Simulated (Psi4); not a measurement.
# One shape, several levels: triplet MgO

Aim: a comparison of 3 runs (U-wB97X-V/aug-cc-pVTZ, UDSD-PBEP86/aug-cc-pVTZ, UHSE06/aug-cc-pVTZ) of triplet MgO. 

The results are computed with Psi4 1.11.

9 further runs of the same task are left out: 9 that didn't finish.

## 1. The system as given

MgO: 2 atoms, total charge 0, spin state triplet. SMILES of the parent species: `[O]=[Mg]`. The coordinates come from a PBE0-D4/def2-TZVP relaxation. That shape belongs to the parent species and isn't relaxed for this state.

Bond lengths: O1–Mg2 1.733 Å.

## 2. A single-point energy at U-wB97X-V/aug-cc-pVTZ (run 1)

Contents of mgo.json:

```json
{
 "schema_name": "qcschema_input",
 "schema_version": 1,
 "molecule": {
  "schema_name": "qcschema_molecule",
  "schema_version": 2,
  "symbols": ["O", "Mg"],
  "geometry": [0.0, 0.0, -0.08564239, 0.0, 0.0, 3.18851599],
  "molecular_charge": 0,
  "molecular_multiplicity": 3,
  "fix_symmetry": "c1",
  "fix_com": true,
  "fix_orientation": true
 },
 "driver": "energy",
 "model": {
  "method": "wb97x-v",
  "basis": "aug-cc-pVTZ"
 },
 "keywords": {
  "reference": "uks",
  "puream": true,
  "e_convergence": 1e-09,
  "d_convergence": 1e-08,
  "scf_type": "pk",
  "dft_radial_points": 99,
  "dft_spherical_points": 590,
  "maxiter": 100
 }
}
```

The run is started by

```
$ psi4 --qcschema mgo.json -n 1 --memory 2200MB
```

stdout:

```text
[...]
  Running in c1 symmetry.
[...]
  Nuclear repulsion =   29.320511978409549
[...]
  Multiplicity = 3
[...]
  Nalpha       = 11
  Nbeta        = 9
[...]
    Number of basis functions: 96
[...]
   @UKS iter   1:  -275.06815902899677   -7.35929e-01   5.39980e-03 ADIIS/DIIS
[...]
   @UKS iter  12:  -275.18215250223989   -3.97904e-12   3.71371e-09 DIIS
[...]
   @S^2 Observed:                2.004309655E+00
[...]
  @UKS Final Energy:  -275.18215250223989
   => Energetics <=
    Nuclear Repulsion Energy =             29.3205119784095487
    One-Electron Energy =                -441.7204411728201876
    Two-Electron Energy =                 155.4979196072008278
    DFT Exchange-Correlation Energy =     -18.3660088931500702
    Empirical Dispersion Energy =           0.0000000000000000
    VV10 Nonlocal Energy =                  0.0858659781199265
    Total Energy =                       -275.1821525022399442
[...]
 Multipole Moments:
 ------------------------------------------------------------------------------------
     Multipole            Electronic (a.u.)      Nuclear  (a.u.)        Total (a.u.)
 ------------------------------------------------------------------------------------
 L = 1.  Multiply by 2.5417464519 to convert [e a0] to [Debye]
 Dipole X            :          0.0000000            0.0000000            0.0000000
 Dipole Y            :         -0.0000000            0.0000000           -0.0000000
 Dipole Z            :        -36.5476458           37.5770528            1.0294069
 Magnitude           :                                                    1.0294069
[...]
```

The result, in JSON:

```text
{
 "driver": "energy",
 "model": {
  "method": "wb97x-v",
  "basis": "aug-cc-pVTZ"
 },
 "success": true,
 "return_result": -275.1821525022399,
 "properties": {
  "calcinfo_nbasis": 96,
  "calcinfo_nmo": 96,
  "calcinfo_nalpha": 11,
  "calcinfo_nbeta": 9,
  "calcinfo_natom": 2,
  "nuclear_repulsion_energy": 29.32051197840955,
  "return_energy": -275.1821525022399,
  "scf_one_electron_energy": -441.7204411728202,
  "scf_two_electron_energy": 155.49791960720083,
  "scf_vv10_energy": 0.0858659781199265,
  "scf_xc_energy": -18.36600889315007,
  "scf_dipole_moment": [7.428990465520409e-16, -4.470179084840097e-15, 1.0294069422253358],
  "scf_total_energy": -275.1821525022399,
  "scf_iterations": 12
 }
}
```

Wall time 58 s (1 thread of Intel Xeon at 2.50GHz (Skylake/Cascade Lake), shared host); peak memory 1.1 GiB.

## 3. A single-point energy at UDSD-PBEP86/aug-cc-pVTZ (density fitting for correlation) (run 2)

Contents of calc.py:

```python
import psi4

psi4.set_memory('2200 MB')
psi4.set_num_threads(1)
psi4.set_output_file('output.dat', False)

m = psi4.geometry("""
0 3
O      0.000000     0.000000    -0.045320
Mg     0.000000     0.000000     1.687290
symmetry c1
""")

psi4.set_options({
    'basis': 'aug-cc-pVTZ',
    'reference': 'uks',
    'puream': True,
    'e_convergence': 1e-09,
    'd_convergence': 1e-08,
    'scf_type': 'pk',
    'dft_radial_points': 99,
    'dft_spherical_points': 590,
    'num_frozen_docc': 2,
    'maxiter': 100,
})

E = psi4.energy('dsd-pbep86')
print('E =', round(E, 9))
for k, v in sorted(psi4.core.scalar_variables().items()):
    print(f'{k:45s} {v:18.10f}')
```

The run is started by

```
$ python calc.py
```

output.dat:

```text
[...]
  Running in c1 symmetry.
[...]
  Nuclear repulsion =   29.320511958444200
[...]
  Multiplicity = 3
[...]
  Nalpha       = 11
  Nbeta        = 9
[...]
    Number of basis functions: 96
[...]
   @UKS iter   1:  -274.69148714827367   -8.36445e-01   4.33437e-03 ADIIS/DIIS
[...]
   @UKS iter  12:  -274.76906496976488   -2.50111e-12   3.30194e-09 DIIS
[...]
   @S^2 Observed:                2.006099952E+00
[...]
  @UKS Final Energy:  -274.76906496976488
   => Energetics <=
    Nuclear Repulsion Energy =             29.3205119584442002
    One-Electron Energy =                -441.9574037063045466
    Two-Electron Energy =                 144.9845738182049786
    DFT Exchange-Correlation Energy =      -7.1167470401095336
    Empirical Dispersion Energy =           0.0000000000000000
    VV10 Nonlocal Energy =                  0.0000000000000000
    Total Energy =                       -274.7690649697648837
[...]
 Multipole Moments:
 ------------------------------------------------------------------------------------
     Multipole            Electronic (a.u.)      Nuclear  (a.u.)        Total (a.u.)
 ------------------------------------------------------------------------------------
 L = 1.  Multiply by 2.5417464519 to convert [e a0] to [Debye]
 Dipole X            :         -0.0000000            0.0000000           -0.0000000
 Dipole Y            :         -0.0000000            0.0000000           -0.0000000
 Dipole Z            :          1.0718630            0.0048025            1.0766655
 Magnitude           :                                                    1.0766655
[...]
```

The script printed:

```text
E = -274.89210697
CURRENT ENERGY                                   -274.8921069696
CURRENT REFERENCE ENERGY                         -274.7690649698
DD SOLVATION ENERGY                                 0.0000000000
DFT FUNCTIONAL TOTAL ENERGY                      -274.7690649698
DFT TOTAL ENERGY                                 -274.8921069696
DFT VV10 ENERGY                                     0.0000000000
DFT XC ENERGY                                      -7.1167470401
DOUBLE-HYBRID CORRECTION ENERGY                    -0.1230419999
DSD-PBEP86 DOUBLE-HYBRID CORRECTION ENERGY         -0.1230419999
DSD-PBEP86 TOTAL ENERGY                          -274.8921069696
GRID ELECTRONS ALPHA                               11.0000002773
GRID ELECTRONS BETA                                 9.0000001323
GRID ELECTRONS TOTAL                               20.0000004096
NUCLEAR REPULSION ENERGY                           29.3205119584
ONE-ELECTRON ENERGY                              -441.9574037063
PCM POLARIZATION ENERGY                             0.0000000000
PE ENERGY                                           0.0000000000
SCF ITERATION ENERGY                             -274.7690649698
SCF ITERATIONS                                     12.0000000000
SCF TOTAL ENERGY                                 -274.7690649698
TWO-ELECTRON ENERGY                               144.9845738182
XC GRID RADIAL POINTS                              99.0000000000
XC GRID SPHERICAL POINTS                          590.0000000000
XC GRID TOTAL POINTS                           115303.0000000000
```

Run time: 27 s. Hardware: 1 thread of Intel Xeon at 2.50GHz (Skylake/Cascade Lake), shared host; peak memory 1 GiB.

## 4. The energy at UHSE06/aug-cc-pVTZ (run 3)

Contents of calc.py:

```python
import psi4

psi4.set_memory(2200000000)
psi4.set_num_threads(1)
psi4.set_output_file('mgo.out', False)

mol = psi4.geometry("""
0 3
O      0.000000     0.000000    -0.045320
Mg     0.000000     0.000000     1.687290
symmetry c1
no_reorient
no_com
""")

psi4.set_options({
    'basis': 'aug-cc-pVTZ',
    'reference': 'uks',
    'puream': True,
    'e_convergence': 1e-09,
    'd_convergence': 1e-08,
    'scf_type': 'pk',
    'dft_radial_points': 99,
    'dft_spherical_points': 590,
    'maxiter': 100,
})

e_tot, wfn = psi4.energy('HSE06', return_wfn=True)
psi4.oeprop(wfn, 'DIPOLE', 'LOWDIN_CHARGES', 'MAYER_INDICES')
print(f'total energy {e_tot:.8f} hartree = {e_tot * 27.211386:.5f} eV')
for k, v in sorted(psi4.core.scalar_variables().items()):
    print(f'{k:45s} {v:18.10f}')
```

The run is started by

```
$ python calc.py
```

mgo.out:

```text
[...]
  Running in c1 symmetry.
[...]
  Nuclear repulsion =   29.320511958444200
[...]
  Multiplicity = 3
[...]
  Nalpha       = 11
  Nbeta        = 9
[...]
    Number of basis functions: 96
[...]
   @UKS iter   1:  -274.94610583640247   -4.76175e-01   5.96640e-03 DIIS/ADIIS
[...]
   @UKS iter  11:  -275.08561810724808   -7.50333e-12   2.89853e-09 DIIS
[...]
   @S^2 Observed:                2.003515878E+00
[...]
  @UKS Final Energy:  -275.08561810724808
   => Energetics <=
    Nuclear Repulsion Energy =             29.3205119584442002
    One-Electron Energy =                -441.8061002284503616
    Two-Electron Energy =                 156.5482232145715784
    DFT Exchange-Correlation Energy =     -19.1482530518135476
    Empirical Dispersion Energy =           0.0000000000000000
    VV10 Nonlocal Energy =                  0.0000000000000000
    Total Energy =                       -275.0856181072480808
[...]
 Multipole Moments:
 ------------------------------------------------------------------------------------
     Multipole            Electronic (a.u.)      Nuclear  (a.u.)        Total (a.u.)
 ------------------------------------------------------------------------------------
 L = 1.  Multiply by 2.5417464519 to convert [e a0] to [Debye]
 Dipole X            :          0.0000000            0.0000000            0.0000000
 Dipole Y            :         -0.0000000            0.0000000           -0.0000000
 Dipole Z            :        -36.5382645           37.5770528            1.0387883
 Magnitude           :                                                    1.0387883
[...]
```

The script printed:

```text
total energy -275.08561811 hartree = -7485.46094 eV
CURRENT ENERGY                                   -275.0856181072
CURRENT REFERENCE ENERGY                         -275.0856181072
DD SOLVATION ENERGY                                 0.0000000000
DFT FUNCTIONAL TOTAL ENERGY                      -275.0856181072
DFT TOTAL ENERGY                                 -275.0856181072
DFT VV10 ENERGY                                     0.0000000000
DFT XC ENERGY                                     -19.1482530518
GRID ELECTRONS ALPHA                               11.0000002839
GRID ELECTRONS BETA                                 9.0000001378
GRID ELECTRONS TOTAL                               20.0000004217
NUCLEAR REPULSION ENERGY                           29.3205119584
ONE-ELECTRON ENERGY                              -441.8061002285
PCM POLARIZATION ENERGY                             0.0000000000
PE ENERGY                                           0.0000000000
SCF ITERATION ENERGY                             -275.0856181072
SCF ITERATIONS                                     11.0000000000
SCF TOTAL ENERGY                                 -275.0856181072
TWO-ELECTRON ENERGY                               156.5482232146
XC GRID RADIAL POINTS                              99.0000000000
XC GRID SPHERICAL POINTS                          590.0000000000
XC GRID TOTAL POINTS                           115303.0000000000
```

Run time: 56 s. Hardware: 1 thread of Intel Xeon at 2.50GHz (Skylake/Cascade Lake), shared host; peak memory 1.1 GiB.

## 5. Overview of the runs

```
run                                                      level  frozen core orbitals  fitting correlation  energy (Eh)  dipole moment (D)  HOMO energy (eV)  LUMO energy (eV)  wall time
  1                                      U-wB97X-V/aug-cc-pVTZ                     0                    –  -275.182153               2.62             -7.37             -1.18       58 s
  2  UDSD-PBEP86/aug-cc-pVTZ (density fitting for correlation)                     2      density fitting  -274.892107                  –             -6.88             -1.06       27 s
  3                                         UHSE06/aug-cc-pVTZ                     0                    –  -275.085618               2.64             -5.11             -3.81       56 s
```

## 6. Outcome

```
                                 quantity          value
                      run 3: total energy  -275.08562 Eh
                     run 3: dipole moment         2.64 D
run 3: HOMO energy (highest over α and β)       -5.11 eV
 run 3: LUMO energy (lowest over α and β)       -3.81 eV
                              run 3: ⟨S²⟩          2.004
```

Totals of different functionals can't be ranked against each other. All runs together took 2.4 min, the longest 58 s.
